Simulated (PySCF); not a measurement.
# triplet C3H5Cl at 6 levels

Wanted: a comparison of 6 runs (U-revPBE/def2-SVP, U-wB97X/def2-SVP, UBLYP/def2-SVP, UCAM-B3LYP/def2-SVP, UPBE0/def2-SVP, UCCSD(T)/def2-SVP) of triplet C3H5Cl. Input form: a Python script.

The calculation is run with PySCF 2.14.0.

### 1 The system as given

C3H5Cl has 9 atoms, charge 0, and is taken as a triplet. SMILES of the parent species: `C=C(C)Cl`. The shape is that of a PBE0-D4/def2-TZVP optimisation. That shape belongs to the parent species and isn't relaxed for this state.

Bond lengths: C1–C2 1.323 Å, C2–C3 1.486 Å, C2–Cl4 1.739 Å, C1–H5 1.081 Å, C1–H6 1.083 Å, C3–H7 1.093 Å, C3–H8 1.093 Å, C3–H9 1.091 Å. Some angles: C1–C2–C3 126.4°, C1–C2–Cl4 119.8°, C3–C2–Cl4 113.8°, C2–C1–H5 122.1°, C2–C1–H6 119.5°, C2–C3–H7 110.6°, C2–C3–H8 110.6°, C2–C3–H9 110.3°, H5–C1–H6 118.4°, H7–C3–H8 107.3°.

### 2 A single-point energy at U-revPBE/def2-SVP (run 1)

run.py reads:

```python
from pyscf import gto, dft

mol = gto.Mole()
mol.atom = '''
C     -0.437113     2.460915    -0.896033
C     -0.360050    -0.037058    -0.807537
C      0.610646    -1.600655     1.314210
Cl    -1.468695    -1.798660    -3.351467
H     -1.174654     3.466910    -2.514640
H      0.255963     3.549170     0.693605
H     -0.868820    -2.849235     2.033553
H      2.169538    -2.798080     0.680660
H      1.273203    -0.393328     2.847666
'''
mol.basis = 'def2-svp'
mol.verbose = 3
mol.max_memory = 1860
mol.charge = 0
mol.unit = 'bohr'
mol.spin = 2
mol.build()

mf = dft.UKS(mol, xc='revpbe')
mf.conv_tol = 1e-10
mf.grids.level = 5
mf.kernel()
if not mf.converged:
    mf = mf.newton().run(mf.mo_coeff, mf.mo_occ)

e_final = mf.e_tot
print(f'total energy: {e_final:.8f} hartree')
```

On the command line:

```console
$ OMP_NUM_THREADS=1 python run.py
```

The log of the run:

```text
WARN: HOMO -0.0837282908528989 >= LUMO -0.288961878300662

WARN: HOMO 0.0146214089810979 >= LUMO -0.116931779441908

WARN: HOMO -0.0584901595375178 >= LUMO -0.181819708283359

WARN: HOMO -0.0561555039558268 >= LUMO -0.179150754822532

WARN: HOMO -0.0633502380705413 >= LUMO -0.180709136489142

WARN: HOMO -0.0624467889549174 >= LUMO -0.17888396522848

WARN: HOMO -0.0627091348101274 >= LUMO -0.178957549970881

WARN: HOMO -0.0627647608515853 >= LUMO -0.17891771162891

WARN: HOMO -0.0627749375437956 >= LUMO -0.178915799892702

WARN: HOMO -0.0627782955374405 >= LUMO -0.178921866848353

WARN: HOMO -0.0627748027516466 >= LUMO -0.178918609289432

WARN: HOMO -0.0627743179212832 >= LUMO -0.178918541097587

WARN: HOMO -0.0627751714073326 >= LUMO -0.178919372984554

converged SCF energy = -576.999984344818  <S^2> = 2.0059547  2S+1 = 3.0039672
total energy: -576.99998434 hartree
```

Run time: 32 s. Hardware: 1 thread of Arm Neoverse V2, shared host; peak memory 0.45 GiB.

### 3 The energy at U-wB97X/def2-SVP (run 2)

run.py reads:

```python
from pyscf import gto, dft

mol = gto.Mole()
mol.atom = '''
C   -0.231310   1.302260  -0.474160
C   -0.190530  -0.019610  -0.427330
C    0.323140  -0.847030   0.695450
Cl  -0.777200  -0.951810  -1.773520
H   -0.621600   1.834610  -1.330690
H    0.135450   1.878140   0.367040
H   -0.459760  -1.507750   1.076110
H    1.148070  -1.480680   0.360190
H    0.673750  -0.208140   1.506920
'''
mol.verbose = 3
mol.spin = 2
mol.basis = 'def2-svp'
mol.max_memory = 1860
mol.build()

myscf = dft.UKS(mol, xc='wb97x')
myscf.conv_tol = 1e-10
myscf.grids.level = 5
myscf.kernel()
if not myscf.converged:
    myscf = myscf.newton().run(myscf.mo_coeff, myscf.mo_occ)

e_final = myscf.e_tot
print('Final energy', e_final)
```

On the command line:

```console
$ OMP_NUM_THREADS=1 python run.py
```

The log of the run:

```text
WARN: HOMO -0.00146100032266938 >= LUMO -0.279788315830662

converged SCF energy = -577.084401554761  <S^2> = 2.008592  2S+1 = 3.0057226
Final energy -577.0844015547613
```

Run time: 42 s. Hardware: 1 thread of Arm Neoverse V2, shared host; peak memory 0.45 GiB.

Runs 3 to 5 aren't shown in full; the table further down has their settings and results.

### 4 A single-point energy at UCCSD(T)/def2-SVP (run 6)

input.xyz reads:

```xyz
9

C     -0.231310     1.302260    -0.474160
C     -0.190530    -0.019610    -0.427330
C      0.323140    -0.847030     0.695450
Cl    -0.777200    -0.951810    -1.773520
H     -0.621600     1.834610    -1.330690
H      0.135450     1.878140     0.367040
H     -0.459760    -1.507750     1.076110
H      1.148070    -1.480680     0.360190
H      0.673750    -0.208140     1.506920
```

run.py reads:

```python
from pyscf import gto, cc

molecule = gto.M(
    atom='input.xyz',
    spin=2,
    charge=0,
    max_memory=1860,
    verbose=3,
    basis='def2-svp',
)

calc0 = molecule.UHF()
calc0.conv_tol = 1e-10
calc0.kernel()
if not calc0.converged:
    calc0 = calc0.newton().run(calc0.mo_coeff, calc0.mo_occ)

mycc = cc.CCSD(calc0, frozen=8)
mycc.kernel()
e_t = mycc.ccsd_t()
e_tot = mycc.e_tot + e_t
print(f'total energy: {e_tot:.8f} hartree')
```

On the command line:

```console
$ OMP_NUM_THREADS=1 python run.py
```

The log of the run:

```text
WARN: HOMO 0.0704003600931298 >= LUMO -0.246147735326574

converged SCF energy = -575.635048861913  <S^2> = 2.0246272  2S+1 = 3.0163735
E(UCCSD) = -576.1923358225338  E_corr = -0.5572869606208648
UCCSD(T) correction = -0.0150311702158852
total energy: -576.20736699 hartree
```

Wall time 2.4 min (1 thread of Arm Neoverse V2, shared host); peak memory 1.6 GiB.

### 5 The series

```csv
run,level,integration grid,frozen core orbitals,energy (Eh),dipole moment (D) of the reference,HOMO energy (eV),⟨S²⟩,wall time
1,U-revPBE/def2-SVP,5,–,-576.999984,0.94,-1.71,2.006,32 s
2,U-wB97X/def2-SVP,5,–,-577.084402,1.26,-5.35,2.009,42 s
3,UBLYP/def2-SVP,5,–,-577.040444,0.77,-1.46,2.005,32 s
4,UCAM-B3LYP/def2-SVP,5,–,-577.056986,1.13,-4.36,2.007,40 s
5,UPBE0/def2-SVP,5,–,-576.826422,1.19,-3.11,2.008,33 s
6,UCCSD(T)/def2-SVP,–,8,-576.207367,1.68,-6.54,2.025,2.4 min
```

### 6 Outcome

| quantity | value |
| --- | --- |
| run 6: total energy | -576.20737 Eh |
| run 6: dipole moment (Hartree–Fock density) | 1.68 D |
| run 6: HOMO energy (Hartree–Fock orbitals) (highest over α and β) | -6.54 eV |
| run 6: LUMO energy (Hartree–Fock orbitals) (lowest over α and β) | 1.01 eV |
| run 6: correlation energy (8 core orbitals frozen) | -572.3 mEh |
| run 6: (T) correction | -15.03 mEh |
| run 6: ⟨S²⟩ of the reference determinant | 2.025 |
| run 6: T1 diagnostic | 0.016 |

In words: Over runs 1, 2, 3, 4, 5 the dipole moment (its size) runs from 0.77 D (UBLYP/def2-SVP) to 1.26 D (U-wB97X/def2-SVP). Totals of different functionals can't be ranked against each other. All runs together took 5.4 min, the longest 2.4 min.
